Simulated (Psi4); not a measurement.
# SiH3S (SMILES [SiH2]S): U-r2SCAN/def2-SVPD (sweep point 2)

Aim: the vertical doublet–quartet gap of SiH3S at U-r2SCAN/def2-SVPD (sweep point 2), from 2 runs. The job is set up through a Python script.

The results are computed with Psi4 1.11.

## (1) The structure to begin with

SiH3S has 5 atoms, charge 0, and is taken as a doublet. As SMILES, `[SiH2]S`. The coordinates come from a PBE0-D4/def2-TZVP relaxation. This is one conformer, not always the lowest.

Bond lengths: Si1–S2 2.132 Å, Si1–H3 1.492 Å, Si1–H4 1.488 Å, S2–H5 1.344 Å. Angles: Si1–S2–H5 94.7°, S2–Si1–H3 111.4°, S2–Si1–H4 105.0°, H3–Si1–H4 110.5°.

## (2) A single-point energy at U-r2SCAN/def2-SVPD (sweep point 2)

h3ssi.py reads:

```python
import psi4

psi4.set_memory(1600000000)
psi4.set_num_threads(1)
psi4.set_output_file('h3ssi.out', False)

molecule = psi4.geometry("""
0 2
Si    -0.096300    -0.694000    -0.309300
S      0.273100     1.406000    -0.294500
H     -0.094500    -1.256800     1.073000
H     -1.440300    -0.843200    -0.929900
H      1.407800     1.314300     0.419300
symmetry c1
""")

options = {'basis': 'def2-SVPD', 'reference': 'uks', 'puream': True, 'scf_type': 'pk', 'dft_radial_points': 99, 'dft_spherical_points': 590, 'maxiter': 150}
psi4.set_options(options)

e_tot, wfn = psi4.energy("r2scan", return_wfn=True)
print('E =', round(e_tot, 9))
```

Started as:

```console
python h3ssi.py
```

h3ssi.out:

```text
[...]
  Running in c1 symmetry.
[...]
  Nuclear repulsion =   80.927895414172028
[...]
  Multiplicity = 2
[...]
  Nalpha       = 17
  Nbeta        = 16
[...]
    Number of basis functions: 75
[...]
   @UKS iter   1:  -689.13736999346918   -1.82032e-01   3.97617e-03 DIIS/ADIIS
[...]
   @UKS iter   8:  -689.19599472691687   -2.28879e-07   9.88362e-07 DIIS
[...]
   @S^2 Observed:                7.541326531E-01
[...]
    Orbital Energies [Eh]
    ---------------------
    Alpha Occupied:
       1A    -88.543521     2A    -65.848826     3A     -7.874437
       4A     -5.824642     5A     -5.821907     6A     -5.817235
       7A     -5.236742     8A     -3.584519     9A     -3.581972
      10A     -3.579761    11A     -0.713758    12A     -0.500609
      13A     -0.400740    14A     -0.337029    15A     -0.325755
      16A     -0.274623    17A     -0.194697
    Alpha Virtual:
      18A     -0.021197    19A     -0.011762    20A      0.016086
      21A      0.031784    22A      0.052649    23A      0.073430
      24A      0.083886    25A      0.086087    26A      0.099192
[...]
  @UKS Final Energy:  -689.19599472691687
   => Energetics <=
    Nuclear Repulsion Energy =             80.9278954141720277
    One-Electron Energy =               -1113.3416100230083430
    Two-Electron Energy =                 390.8287502583499418
    DFT Exchange-Correlation Energy =     -47.6110303764305272
    Empirical Dispersion Energy =           0.0000000000000000
    VV10 Nonlocal Energy =                  0.0000000000000000
    Total Energy =                       -689.1959947269168651
[...]
 Multipole Moments:
 ------------------------------------------------------------------------------------
     Multipole            Electronic (a.u.)      Nuclear  (a.u.)        Total (a.u.)
 ------------------------------------------------------------------------------------
 L = 1.  Multiply by 2.5417464519 to convert [e a0] to [Debye]
 Dipole X            :          0.5986589           -0.3823928            0.2162661
 Dipole Y            :          1.6415072           -1.8386631           -0.1971558
 Dipole Z            :         -1.1119046            1.3077779            0.1958733
 Magnitude           :                                                    0.3521474
[...]
```

Standard output:

```text
E = -689.195994727
```

Wall time 25 s (1 thread of Intel Xeon Platinum 8488C (Sapphire Rapids), shared host); peak memory 0.97 GiB.

## (3) The quartet

job.py reads:

```python
import psi4

psi4.set_memory('1600 MB')
psi4.set_num_threads(1)
psi4.core.set_output_file('run.log', False)

m = psi4.geometry("""
0 4
Si    -0.096300    -0.694000    -0.309300
S      0.273100     1.406000    -0.294500
H     -0.094500    -1.256800     1.073000
H     -1.440300    -0.843200    -0.929900
H      1.407800     1.314300     0.419300
symmetry c1
""")

psi4.set_options({
    'basis': 'def2-SVPD',
    'reference': 'uks',
    'puream': True,
    'scf_type': 'pk',
    'dft_radial_points': 99,
    'dft_spherical_points': 590,
    'maxiter': 150,
})

e = psi4.energy('r2scan')
print(f'total energy {e:.8f} hartree = {e * 27.211386:.5f} eV')
```

Started as:

```console
python job.py
```

run.log:

```text
[...]
  Running in c1 symmetry.
[...]
  Nuclear repulsion =   80.927895414172028
[...]
  Multiplicity = 4
[...]
  Nalpha       = 18
  Nbeta        = 15
[...]
    Number of basis functions: 75
[...]
   @UKS iter   1:  -688.89870664329896    5.66314e-02   3.73485e-03 ADIIS/DIIS
[...]
   @UKS iter  13:  -688.97980087278688   -3.15918e-08   4.73554e-07 DIIS
[...]
   @S^2 Observed:                3.759207009E+00
[...]
    Orbital Energies [Eh]
    ---------------------
    Alpha Occupied:
       1A    -88.623608     2A    -65.874864     3A     -7.953785
       4A     -5.910102     5A     -5.900016     6A     -5.897332
       7A     -5.262656     8A     -3.611428     9A     -3.607896
      10A     -3.604957    11A     -0.793299    12A     -0.532992
      13A     -0.447704    14A     -0.384914    15A     -0.378787
      16A     -0.347869    17A     -0.231801    18A     -0.074566
    Alpha Virtual:
      19A     -0.054755    20A     -0.011995    21A      0.001251
      22A      0.019031    23A      0.036291    24A      0.047408
      25A      0.050106    26A      0.064541    27A      0.076875
[...]
  @UKS Final Energy:  -688.97980087278688
   => Energetics <=
    Nuclear Repulsion Energy =             80.9278954141720277
    One-Electron Energy =               -1111.6216654584463868
    Two-Electron Energy =                 389.2805682689484001
    DFT Exchange-Correlation Energy =     -47.5665990974609727
    Empirical Dispersion Energy =           0.0000000000000000
    VV10 Nonlocal Energy =                  0.0000000000000000
    Total Energy =                       -688.9798008727868819
[...]
 Multipole Moments:
 ------------------------------------------------------------------------------------
     Multipole            Electronic (a.u.)      Nuclear  (a.u.)        Total (a.u.)
 ------------------------------------------------------------------------------------
 L = 1.  Multiply by 2.5417464519 to convert [e a0] to [Debye]
 Dipole X            :          0.0450197           -0.3823928           -0.3373731
 Dipole Y            :          1.6804470           -1.8386631           -0.1582161
 Dipole Z            :         -1.5084163            1.3077779           -0.2006385
 Magnitude           :                                                    0.4232124
[...]
```

Standard output:

```text
total energy -688.97980087 hartree = -18748.09531 eV
```

Wall time 36 s (1 thread of Intel Xeon Platinum 8488C (Sapphire Rapids), shared host); peak memory 0.97 GiB.

## (4) What came out

Level: U-r2SCAN/def2-SVPD (sweep point 2).

| quantity | value |
| --- | --- |
| doublet: total energy | -689.19599 Eh |
| doublet: dipole moment | 0.90 D |
| doublet: HOMO energy (highest over α and β) | -5.30 eV |
| doublet: LUMO energy (lowest over α and β) | -3.04 eV |
| doublet: ⟨S²⟩ | 0.754 |
| quartet: total energy | -688.97980 Eh |
| quartet: dipole moment | 1.08 D |
| quartet: HOMO energy (highest over α and β) | -2.03 eV |
| quartet: ⟨S²⟩ | 3.759 |
| vertical energy of the quartet above the doublet | 5.883 eV |

At this shape the quartet lies 5.88 eV (568 kJ/mol) above the doublet.
